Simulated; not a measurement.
## Hydrogen abstraction

Start structure (C2H6N, doublet), relaxed at PBE0-D4/def2-TZVP:

```xyz
9
angstrom
H -1.1130 -0.8778 -0.1604
N -1.2667 -1.7698 0.2985
C 0.0850 1.2619 -0.7457
C 1.1396 1.1584 0.0093
H -1.2468 -1.5979 1.2962
H -0.4716 -2.3572 0.0793
H -0.3397 1.9510 -1.4603
H 1.9122 1.9305 0.0244
H 1.3011 0.3011 0.6586
```

The step: C₂H₃ ([CH][CH2]) + NH₃ → C₂H₄ (C=C) + NH₂; bonds formed: H1–C3; bonds broken: H1–N2. Computed with an electronic-structure code (basis: def2-TZVPP and def2-QZVPP); correlated methods freeze the cores; orbitals are unrestricted. Extrapolation: Hartree–Fock as exp(−7.88 √X), correlation as X^−2.97. Energies below are by CCSD(T) at an estimated basis limit (MP2 extrapolated from triple and quadruple zeta, plus CCSD(T) − MP2 in triple zeta).

(1) What are the electronic barrier and the energy of the step, from the start structure to the end structure? (To be estimated.)

T1 diagnostic: at most 0.034. ⟨S²⟩ of the unrestricted Hartree–Fock references: 0.76 to 0.95 (a pure state has 0.75). The unrestricted reference is spin-contaminated, which hurts MP2 most.

Answers

(1) Computed: Barrier 55.7 kJ/mol; step energy -13.2 kJ/mol (downhill); reverse barrier, their difference, 68.9 kJ/mol. Barrier and step energy count from the start structure, the reverse barrier from the end structure.

The saddle point: One imaginary mode of 1601i cm⁻¹.
| pair | start (Å) | saddle (Å) | end (Å) |
| --- | --- | --- | --- |
| H1–C3 | 2.52 | 1.33 | 1.09 |
| H1–N2 | 1.01 | 1.24 | 2.54 |

Zero-point energy (harmonic, PBE0-D4): ZPE is 190.3 kJ/mol at the start and 181.1 kJ/mol at the saddle, so the barrier goes from 55.7 to 46.5 kJ/mol.

Labels in which every atom is bracketed show which atoms are joined, not bond orders.

For scale, one of the runs: CCSD(T)/def2-TZVPP, 177 basis functions, launched by `dft run in.yaml --threads 4 --pin off --events-out ev --progress --plain --max-ram 9574MiB`. Hardware: 4 CPU threads of an Intel Xeon Platinum 8488C, shared host. Wall time 38 s; peak host memory 4.3 GiB.
